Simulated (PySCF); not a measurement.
Ground-state electric properties of a mixed set of molecules.

All values: CAM-B3LYP/def2-SVPD (PySCF) at PBE0-D3(BJ)/def2-SVP geometries, gas phase, one conformer each. Core orbitals are frozen in the response; Δα² is half the sum of the squared differences of the principal polarisabilities. Atoms past krypton carry effective core potentials. The calculation is non-relativistic apart from the core potentials, for germanium too.

(1) Rank by HOMO–LUMO gap, lowest first.
A. `C=C(F)[SiH2][CH2][AlH-]1[Cl+][AlH2-][Cl+]1`
B. `C=N/C=C\F`
C. `ClC=C1C=CC=C1`
D. `C[C@H]1CCC[CH2][GeH2]1`
E. `O1CCCOC1`
F. `FB(F)c1ccccc1`

(2) Rank by HOMO energy, highest first.
A. `[O+]#[C-]->[Au][N]=C=S`
B. `C[C@H]1CCC[CH2][GeH2]1`
C. `ClC=C1C=CC=C1`
D. `Clc1ccccc1`
E. `C1COCOC1`
F. `FB(F)c1ccccc1`

(3) Rank by mean static polarisability, lowest first.
A. `ClC=C1C=CC=C1`
B. `C1CCOCO1`
C. `FB(F)c1ccccc1`
D. `[O+]#[C-]->[Au][N]=C=S`
E. `C=C(F)[SiH2][CH2][AlH-]1[Cl+][AlH2-][Cl+]1`
F. `C=N/C=C\F`

## Answers

(1) C (6.65 eV), B (8.23 eV), F (8.45 eV), A (9.00 eV), D (9.91 eV), E (10.57 eV).

(2) C (-7.84 eV), A (-7.97 eV), D (-8.41 eV), B (-8.68 eV), F (-8.92 eV), E (-9.23 eV).

(3) F (7.57 Å³), B (8.14 Å³), C (11.92 Å³), A (13.06 Å³), D (14.80 Å³), E (21.18 Å³).

All values together:

```csv
SMILES,formula,μ (D),HOMO (eV),LUMO (eV),α (Å³),Δα (Å³),electrons,α per electron (Å³),ΔSCF removal energy (eV)
FB(F)c1ccccc1,C6H5BF2,2.47,-8.92,-0.47,11.92,7.26,64,0.186,9.66
C[C@H]1CCC[CH2][GeH2]1,C6H14Ge,0.82,-8.68,1.23,14.84,3.07,82,0.181,9.32
C=N/C=C\F,C3H4FN,2.80,-8.50,-0.27,7.57,6.68,38,0.199,9.49
ClC=C1C=CC=C1,C6H5Cl,0.90,-7.84,-1.19,13.06,10.88,58,0.225,–
[O+]#[C-]->[Au][N]=C=S,C2AuNOS,6.32,-7.97,-1.76,14.80,19.81,122,0.121,8.75
Clc1ccccc1,C6H5Cl,1.80,-8.41,0.43,12.11,7.60,58,0.209,9.16
C1COCOC1,C4H8O2,2.16,-9.23,1.33,8.14,1.05,48,0.170,10.12
C=C(F)[SiH2][CH2][AlH-]1[Cl+][AlH2-][Cl+]1,C3H9Al2Cl2FSi,1.14,-9.03,-0.03,21.18,6.78,110,0.193,9.77
```

Conformers: `[CH3:1][C@H:2]1[CH2:3][CH2:4][CH2:5][CH2:6][GeH2:7]1` with C1–C2–C3–C4 -179°, C2–C3–C4–C5 -68°, C3–C4–C5–C6 67°, C4–C5–C6–Ge7 -55°; `[CH2:1]=[N:2]/[CH:3]=[CH:4]\[F:5]` with C1–N2–C3–C4 180°; `[CH2:1]1[CH2:2][O:3][CH2:4][O:5][CH2:6]1` with C6–C1–C2–O3 52°, C1–C2–O3–C4 -56°, C2–O3–C4–O5 61°, O3–C4–O5–C6 -60°; `[CH2:1]=[C:2]([F:3])[SiH2:4][CH2:5][AlH-:6]1[Cl+:7][AlH2-:8][Cl+:9]1` with C1–C2–Si4–C5 124°, C2–Si4–C5–Al6 168°, Si4–C5–Al6–Cl7 57°.

A dash marks a removal energy that wasn't run or isn't settled.

**Question.** By how much does the ΔSCF value exceed −ε(HOMO) over the species that have both?

**Answer.** By 0.64 to 0.99 eV, 0.79 eV on average, over 7 species.

Cost: 8 timed runs behind this (TDDFT CAM-B3LYP/def2-SVPD; inputs of 6 to 21 atoms) took 28 s to 18 min of wall time each (median 2.1 min), on one thread of Arm Neoverse V1 or Intel Xeon Platinum 8488C (where recorded). Some hosts were shared with other jobs.
